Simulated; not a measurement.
The input, for the program:

```yaml
crystal:
  periodic: [false, false, false]
  atoms:
    - {symbol: B, position_ang: [0.000000, 0.000000, 0.936851]}
    - {symbol: Al, position_ang: [0.000000, 0.000000, -0.971962]}
    - {symbol: H, position_ang: [0.000000, 0.000000, 2.577851]}
    - {symbol: H, position_ang: [0.000000, 0.000000, -2.542740]}
basis:
  gaussian: {orbitals: def2-SVP, point_charges: [{charge: 1.00, position_ang: [4.241, 0.035, -0.468]}]}
magnetization: {spin_polarized: true, initial_magnetization: 2}
hamiltonian: {xc: {name: PBE0}}
correlation: {method: ccsd_t, electrons: outside_noble_gas, diis_vectors: 12}
output: {forces: true}
```

```sh
$ dft run in.yaml --threads 1 --pin off --events-out ev --progress --plain --max-ram 2393MiB
```

Log:

```
410 factors; integrals over basis functions are off by at most 1.2e-3 eV
mean field evaluation 1: about -7292.4849 eV, gradient 1.3e1 eV
mean field evaluation 2: about -7292.5330 eV, gradient 1.2e1 eV
mean field evaluation 4: about -7293.9271 eV, gradient 1.5e0 eV
mean field evaluation 8: about -7293.9611 eV, gradient 1.4e-1 eV
mean field evaluation 16: about -7293.9621 eV, gradient 5.2e-4 eV
mean field -7293.96205723 eV, -268.0481615781 hartree, gradient 2.4e-6 eV, S^2 2.016183; 0 other end points of the search recorded, 0 dependent functions left out
6 core orbitals not correlated: weight in the atoms' cores, before any rotation towards them, 1.000 or more for the frozen orbitals, at most 0.000 for the correlated occupied ones
reference -7278.79566644 eV, -267.4908069969 hartree; 5, 3 occupied and 31, 33 virtual orbitals, 410 factors
second order -3.46893746 eV of doubles, -0.13940276 eV of singles
cycle   1  -4.06748868 eV  change   -4.6e-1 eV  update   6.3e-2
cycle   2  -4.26839700 eV  change   -2.0e-1 eV  update   2.5e-2
cycle   3  -4.29367918 eV  change   -2.5e-2 eV  update   9.1e-3
cycle   4  -4.29777550 eV  change   -4.1e-3 eV  update   4.4e-3
cycle   5  -4.29807880 eV  change   -3.0e-4 eV  update   2.1e-3
cycle   6  -4.29850948 eV  change   -4.3e-4 eV  update   9.8e-4
cycle   7  -4.29880358 eV  change   -2.9e-4 eV  update   3.4e-4
cycle   8  -4.29886425 eV  change   -6.1e-5 eV  update   1.2e-4
cycle   9  -4.29886454 eV  change   -2.9e-7 eV  update   5.4e-5
cycle  10  -4.29885913 eV  change    5.4e-6 eV  update   2.1e-5
cycle  11  -4.29885820 eV  change    9.3e-7 eV  update   8.8e-6
cycle  12  -4.29885872 eV  change   -5.2e-7 eV  update   3.3e-6
cycle  13  -4.29885819 eV  change    5.3e-7 eV  update   1.1e-6
perturbative correction -0.16636198 eV, -0.0061136901 hartree
the calculation of the forces begins
Total energy: -7283.26088662 eV, -267.6549008118 hartree
Atom 0 at     0.000000     0.000000     0.936851 Å, force     0.104606     0.000863     4.492569 eV/Å
Atom 1 at     0.000000     0.000000    -0.971962 Å, force    -0.080386    -0.000663    -0.557974 eV/Å
Atom 2 at     0.000000     0.000000     2.577851 Å, force     0.060664     0.000501    -4.076279 eV/Å
Atom 3 at     0.000000     0.000000    -2.542740 Å, force     0.007137     0.000059     0.057402 eV/Å
Dipole moment:    -0.306074    -0.002526    -0.338459 e Å
```

Forces (eV/Å):
```
B    0.105  0.001  4.493
Al  -0.080 -0.001 -0.558
H    0.061  0.001 -4.076
H    0.007  0.000  0.057
```

Ran on 1 thread of Arm Neoverse V2, shared host: 3.6 s wall, 0.17 GiB peak host memory.
